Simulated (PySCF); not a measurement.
Question: Give a PBE0-D3(BJ)/def2-SVP geometry of `CO[C@H](F)C#N`.

Answer: 
```
atom  x, y, z in Å
C1     1.3736   -0.2233   -0.6537
O2    -0.0380   -0.2016   -0.6816
C3    -0.6186    0.0985    0.5066
F4    -0.4940   -0.9262    1.4067
C5    -2.0544    0.3541    0.2740
N6    -3.1760    0.5885    0.1313
H7     1.7078   -0.4646   -1.6697
H8     1.7470   -0.9893    0.0436
H9     1.7786    0.7630   -0.3641
H10   -0.1633    0.9909    0.9843
```

Orientation and origin are arbitrary. Atoms count from 1 in this order. The 2 C–O bonds span 1.356 Å (O2–C3, drawn single) to 1.412 Å (C1–O2, drawn single), a spread of 0.056 Å. Of the pairs four or more bonds apart, F4···H8 is among the closest relative to their van der Waals radii: 2.62 Å, 98 % of the sum of Bondi's values.

Bonds between heavy atoms (Å): C1–O2 1.412, O2–C3 1.356, C3–F4 1.370, C3–C5 1.477, C5≡N6 1.155.

Computed with PBE0-D3(BJ)/def2-SVP geometry optimisation, gas phase in PySCF 2.14.0.

Point group: C1 (no symmetry element, even within 0.4 Å). PBE0-D3(BJ)/def2-SVP frequencies: not computed here. The numbers are those of one conformer (C1–O2–C3–F4 -71°).

Timing: the PBE0-D3(BJ)/def2-SVP geometry optimisation behind this (10 atoms in its input) took 23 s on one thread of Arm Neoverse V1, with a peak memory of 0.43 GiB. The host was shared with other jobs, which can slow a run.
